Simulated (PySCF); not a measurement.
# PH3: NMR shifts at several levels of theory

Aim: compute the NMR shifts of PH3 (`P`) at several levels, and see how far they spread and what each costs.

Programs: PySCF 2.14.0, with density-fitted response routines of our own. Each step states its level of theory. These are calculated values for one molecule in the gas phase, unless marked as measured. Atoms are numbered from 0 throughout.

### 1 The molecule as given

4 atoms, charge 0, multiplicity 1; geometry from: GFN2-xTB.

Bonds of the start (Å): P0–H1 1.39, P0–H2 1.39, P0–H3 1.39.

### 2 Shielding tensors: WP04/def2-SVP

Job settings and geometry (Å):

```
{"job": {"kind": "nmr", "xc": "WP04", "basis": "def2-SVP", "pop": false}, "charge": 0, "multiplicity": 1}
P     -0.001477     0.003466     0.570380
H     -0.558658     1.008622    -0.205648
H      1.158342    -0.016325    -0.189555
H     -0.587973    -0.990990    -0.198030
```

With the program's defaults for keys left out, this is: GIAO WP04/def2-SVP NMR shielding, non-relativistic, gas phase.

On the command line:

```
$ OMP_NUM_THREADS=1 python probes_run.py task.json out
```

One launch serves the whole session: the jobs run in the order shown.

The log of the run:

```text
coarse grid: 3488 points
cycle   1  E = -346.6906019191  dE = -1.522e-01  |g| = 1.286e-01  |ddm| = 1.637e+00
cycle   2  E = -346.6934666123  dE = -2.865e-03  |g| = 1.077e-01  |ddm| = 5.756e-01
cycle   3  E = -346.6973776531  dE = -3.911e-03  |g| = 6.824e-03  |ddm| = 2.244e-01
cycle   4  E = -346.6973940668  dE = -1.641e-05  |g| = 2.792e-03  |ddm| = 1.113e-02
cycle   5  E = -346.6973971006  dE = -3.034e-06  |g| = 5.953e-05  |ddm| = 3.645e-03
final grid: 28048 points
cycle   6  E = -346.7448057081  dE = -2.170e-06  |g| = 2.932e-04  |ddm| = 7.541e-03
cycle   7  E = -346.7448057224  dE = -1.427e-08  |g| = 2.236e-04  |ddm| = 8.991e-04
cycle   8  E = -346.7448057408  dE = -1.842e-08  |g| = 2.295e-05  |ddm| = 4.519e-04
cycle   9  E = -346.7448057410  dE = -1.691e-10  |g| = 2.427e-06  |ddm| = 4.177e-05
converged SCF energy = -346.7448057410

GIAO shielding tensors (ppm)
atom      isotropic    diamagn.    paramagn.     s11        s22        s33       span
  0 P      612.295     965.436    -353.141    580.388    628.229    628.269     47.881
  1 H       30.921      31.087      -0.166     26.831     28.012     37.919     11.088
  2 H       30.921      31.085      -0.164     26.831     28.012     37.919     11.088
  3 H       30.919      31.085      -0.167     26.829     28.010     37.917     11.087
```

Run time: 0.4 s. Hardware: 1 thread, shared host.

The references, computed at this level on geometries of the same kind, shield at (ppm): ¹H TMS 32.03, ³¹P PH3 612.3. Their shielding less the atom's gives the shift. The references are single molecules in the gas phase, so shifts against H2O, NH3, PH3, H3PO4 or CFCl3 are not on the usual liquid scales and can be off by tens of ppm. This molecule is itself the reference for ³¹P, where its shift is zero by definition. Atoms listed in one row are averaged.

```csv
atoms,environment,σ (ppm),δ (ppm)
"H1, H2, H3",hydrogen on a phosphorus,30.92,1.11
P0,phosphorus bonded to 3 H,612.3,0.0
```

### 3 NMR shieldings: B97-2/def2-SVP

Job settings and geometry (Å):

```
{"job": {"kind": "nmr", "xc": "B97-2", "basis": "def2-SVP", "pop": false}, "charge": 0, "multiplicity": 1}
P     -0.001477     0.003466     0.570380
H     -0.558658     1.008622    -0.205648
H      1.158342    -0.016325    -0.189555
H     -0.587973    -0.990990    -0.198030
```

Level: GIAO B97-2/def2-SVP NMR shielding, non-relativistic, gas phase.

The log of the run:

```text
coarse grid: 3488 points
cycle   1  E = -343.0133071767  dE = -1.476e-01  |g| = 7.426e-02  |ddm| = 1.546e+00
cycle   2  E = -343.0146251059  dE = -1.318e-03  |g| = 5.917e-02  |ddm| = 3.363e-01
cycle   3  E = -343.0158092126  dE = -1.184e-03  |g| = 2.582e-03  |ddm| = 1.186e-01
cycle   4  E = -343.0158110989  dE = -1.886e-06  |g| = 9.353e-04  |ddm| = 3.828e-03
final grid: 28048 points
cycle   5  E = -343.0518693748  dE = -2.436e-06  |g| = 1.051e-03  |ddm| = 9.632e-03
cycle   6  E = -343.0518695210  dE = -1.462e-07  |g| = 8.448e-04  |ddm| = 3.342e-03
cycle   7  E = -343.0518697685  dE = -2.475e-07  |g| = 1.154e-05  |ddm| = 1.533e-03
cycle   8  E = -343.0518697686  dE = -4.547e-11  |g| = 5.209e-06  |ddm| = 3.336e-05
converged SCF energy = -343.0518697686

GIAO shielding tensors (ppm)
atom      isotropic    diamagn.    paramagn.     s11        s22        s33       span
  0 P      649.768     964.482    -314.714    606.276    671.495    671.534     65.258
  1 H       30.555      30.294       0.261     26.212     27.305     38.147     11.936
  2 H       30.554      30.292       0.262     26.211     27.304     38.147     11.936
  3 H       30.552      30.292       0.261     26.210     27.303     38.144     11.935
```

Run time: 0.3 s. Hardware: 1 thread, shared host.

Key values: δ P0 0.0, H1 1.37 ppm (means over like atoms).

### 4 NMR shieldings: BHandHLYP/def2-SVP

Job settings and geometry (Å):

```
{"job": {"kind": "nmr", "xc": "BHandHLYP", "basis": "def2-SVP", "pop": false}, "charge": 0, "multiplicity": 1}
P     -0.001477     0.003466     0.570380
H     -0.558658     1.008622    -0.205648
H      1.158342    -0.016325    -0.189555
H     -0.587973    -0.990990    -0.198030
```

Method: GIAO BHandHLYP/def2-SVP NMR shielding, non-relativistic, gas phase.

The log of the run:

```text
coarse grid: 3488 points
cycle   1  E = -342.9975959061  dE = -1.752e-01  |g| = 8.109e-02  |ddm| = 1.530e+00
cycle   2  E = -343.0009734313  dE = -3.378e-03  |g| = 3.438e-02  |ddm| = 1.905e-01
cycle   3  E = -343.0013518604  dE = -3.784e-04  |g| = 6.711e-03  |ddm| = 6.585e-02
cycle   4  E = -343.0013755494  dE = -2.369e-05  |g| = 1.065e-03  |ddm| = 1.584e-02
cycle   5  E = -343.0013760042  dE = -4.549e-07  |g| = 1.871e-04  |ddm| = 2.362e-03
final grid: 28048 points
cycle   6  E = -343.0248063082  dE = -4.344e-07  |g| = 3.802e-04  |ddm| = 1.820e-03
cycle   7  E = -343.0248063436  dE = -3.538e-08  |g| = 1.913e-04  |ddm| = 1.350e-03
cycle   8  E = -343.0248063549  dE = -1.136e-08  |g| = 8.614e-06  |ddm| = 3.734e-04
cycle   9  E = -343.0248063550  dE = -3.763e-11  |g| = 2.429e-06  |ddm| = 2.548e-05
converged SCF energy = -343.0248063550

GIAO shielding tensors (ppm)
atom      isotropic    diamagn.    paramagn.     s11        s22        s33       span
  0 P      652.806     963.526    -310.719    613.239    672.570    672.610     59.370
  1 H       30.634      30.420       0.214     26.307     27.361     38.234     11.927
  2 H       30.634      30.418       0.215     26.307     27.361     38.234     11.927
  3 H       30.632      30.417       0.214     26.305     27.359     38.231     11.926
```

Run time: 0.3 s. Hardware: 1 thread, shared host.

In short: δ P0 0.0, H1 1.37 ppm (means over like atoms).

### 5 NMR shieldings: CAM-B3LYP/def2-SVP

Job settings and geometry (Å):

```
{"job": {"kind": "nmr", "xc": "CAM-B3LYP", "basis": "def2-SVP", "pop": false}, "charge": 0, "multiplicity": 1}
P     -0.001477     0.003466     0.570380
H     -0.558658     1.008622    -0.205648
H      1.158342    -0.016325    -0.189555
H     -0.587973    -0.990990    -0.198030
```

Method: GIAO CAM-B3LYP/def2-SVP NMR shielding, non-relativistic, gas phase.

The log of the run:

```text
coarse grid: 3488 points
cycle   1  E = -342.9906874218  dE = -1.802e-01  |g| = 7.931e-02  |ddm| = 1.541e+00
cycle   2  E = -342.9937200818  dE = -3.033e-03  |g| = 3.816e-02  |ddm| = 2.060e-01
cycle   3  E = -342.9941753985  dE = -4.553e-04  |g| = 5.564e-03  |ddm| = 6.408e-02
cycle   4  E = -342.9941932649  dE = -1.787e-05  |g| = 1.456e-03  |ddm| = 1.488e-02
cycle   5  E = -342.9941940959  dE = -8.310e-07  |g| = 2.096e-04  |ddm| = 3.139e-03
final grid: 28048 points
cycle   6  E = -343.0315065158  dE = -8.399e-07  |g| = 3.703e-04  |ddm| = 2.821e-03
cycle   7  E = -343.0315065508  dE = -3.499e-08  |g| = 1.939e-04  |ddm| = 1.348e-03
cycle   8  E = -343.0315065622  dE = -1.139e-08  |g| = 1.219e-05  |ddm| = 3.586e-04
cycle   9  E = -343.0315065622  dE = -7.066e-11  |g| = 2.516e-06  |ddm| = 3.627e-05
converged SCF energy = -343.0315065622

GIAO shielding tensors (ppm)
atom      isotropic    diamagn.    paramagn.     s11        s22        s33       span
  0 P      650.058     963.526    -313.468    607.232    671.451    671.492     64.260
  1 H       30.546      30.255       0.291     26.225     27.297     38.117     11.892
  2 H       30.546      30.254       0.292     26.225     27.297     38.117     11.892
  3 H       30.544      30.253       0.291     26.223     27.296     38.114     11.891
```

It took 0.4 s on 1 thread, shared host.

Key values: δ P0 0.0, H1 1.29 ppm (means over like atoms).

### 6 NMR shieldings: wB97X-D/def2-SVP

Job settings and geometry (Å):

```
{"job": {"kind": "nmr", "xc": "wB97X-D", "basis": "def2-SVP", "pop": false}, "charge": 0, "multiplicity": 1}
P     -0.001477     0.003466     0.570380
H     -0.558658     1.008622    -0.205648
H      1.158342    -0.016325    -0.189555
H     -0.587973    -0.990990    -0.198030
```

Method: GIAO wB97X-D/def2-SVP NMR shielding, non-relativistic, gas phase.

The log of the run:

```text
coarse grid: 3488 points
cycle   1  E = -342.9843326667  dE = -1.955e-01  |g| = 9.518e-02  |ddm| = 1.531e+00
cycle   2  E = -342.9886612237  dE = -4.329e-03  |g| = 4.016e-02  |ddm| = 2.052e-01
cycle   3  E = -342.9891629233  dE = -5.017e-04  |g| = 6.099e-03  |ddm| = 5.624e-02
cycle   4  E = -342.9891879621  dE = -2.504e-05  |g| = 1.809e-03  |ddm| = 1.599e-02
cycle   5  E = -342.9891894121  dE = -1.450e-06  |g| = 2.637e-04  |ddm| = 3.930e-03
final grid: 28048 points
cycle   6  E = -343.0278151039  dE = -1.636e-05  |g| = 1.153e-03  |ddm| = 9.934e-03
cycle   7  E = -343.0278157421  dE = -6.382e-07  |g| = 3.987e-04  |ddm| = 2.909e-03
cycle   8  E = -343.0278158013  dE = -5.921e-08  |g| = 1.204e-04  |ddm| = 8.608e-04
cycle   9  E = -343.0278158076  dE = -6.259e-09  |g| = 1.027e-05  |ddm| = 2.795e-04
cycle  10  E = -343.0278158077  dE = -1.020e-10  |g| = 2.888e-06  |ddm| = 4.281e-05
converged SCF energy = -343.0278158077

GIAO shielding tensors (ppm)
atom      isotropic    diamagn.    paramagn.     s11        s22        s33       span
  0 P      652.195     964.123    -311.928    607.583    674.479    674.522     66.938
  1 H       30.562      30.370       0.192     26.201     27.272     38.213     12.011
  2 H       30.560      30.367       0.193     26.200     27.269     38.211     12.012
  3 H       30.559      30.367       0.192     26.199     27.269     38.210     12.011
```

Wall time 0.4 s (1 thread, shared host).

In short: δ P0 0.0, H1 1.37 ppm (means over like atoms).

### 7 Shielding tensors: LC-wPBE/def2-SVP

Job settings and geometry (Å):

```
{"job": {"kind": "nmr", "xc": "LC-wPBE", "basis": "def2-SVP", "pop": false}, "charge": 0, "multiplicity": 1}
P     -0.001477     0.003466     0.570380
H     -0.558658     1.008622    -0.205648
H      1.158342    -0.016325    -0.189555
H     -0.587973    -0.990990    -0.198030
```

Method: GIAO LC-wPBE/def2-SVP NMR shielding, non-relativistic, gas phase.

The log of the run:

```text
coarse grid: 3488 points
cycle   1  E = -342.8694167656  dE = -2.118e-01  |g| = 1.097e-01  |ddm| = 1.533e+00
cycle   2  E = -342.8756405084  dE = -6.224e-03  |g| = 3.323e-02  |ddm| = 1.616e-01
cycle   3  E = -342.8760478356  dE = -4.073e-04  |g| = 7.338e-03  |ddm| = 4.383e-02
cycle   4  E = -342.8760920236  dE = -4.419e-05  |g| = 1.975e-03  |ddm| = 1.858e-02
cycle   5  E = -342.8760940859  dE = -2.062e-06  |g| = 3.634e-04  |ddm| = 5.060e-03
final grid: 28048 points
cycle   6  E = -342.9261188375  dE = -6.543e-06  |g| = 1.251e-03  |ddm| = 1.475e-02
cycle   7  E = -342.9261192833  dE = -4.457e-07  |g| = 4.450e-04  |ddm| = 2.325e-03
cycle   8  E = -342.9261193217  dE = -3.839e-08  |g| = 7.794e-05  |ddm| = 9.152e-04
cycle   9  E = -342.9261193271  dE = -5.443e-09  |g| = 1.086e-05  |ddm| = 3.705e-04
cycle  10  E = -342.9261193272  dE = -7.958e-11  |g| = 1.463e-06  |ddm| = 4.113e-05
converged SCF energy = -342.9261193272

GIAO shielding tensors (ppm)
atom      isotropic    diamagn.    paramagn.     s11        s22        s33       span
  0 P      654.015     964.129    -310.114    607.357    677.323    677.363     70.006
  1 H       30.469      30.316       0.152     26.049     27.118     38.239     12.191
  2 H       30.468      30.314       0.154     26.048     27.117     38.239     12.191
  3 H       30.466      30.314       0.152     26.046     27.116     38.236     12.190
```

Wall time 0.5 s (1 thread, shared host).

Key values: δ P0 0.0, H1 1.39 ppm (means over like atoms).

(Part 1 of 2 ends here.)
